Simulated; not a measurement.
bcc Rb was calculated with PBE (plane waves, PAW).

A relaxed, unreconstructed slab of the (210) face has 10 atoms, two equal faces of 71.381 Å² each and an energy of -32672.6892 eV. A bulk cell of 10 atoms with the same orientation and in-plane k mesh has -32673.4923 eV. Energies are extrapolated to zero smearing.

Settings: plane-wave cutoff 500 eV, 10×6×1 k mesh (along the axes of the cell as run), Fermi–Dirac smearing 0.1 eV, scalar-relativistic PAW data made under PBE.

Worked out: γ = (E_slab − N E_bulk per atom)/2A = [-32672.6892 − 10 × (-32673.4923/10)]/(2 × 71.381) = 0.0056 eV/Å². With 16.022 J/m² per eV/Å² this is 0.09 J/m², or 0.40 eV per surface cell and face.

The program is a quantum-chemistry and plane-wave code.
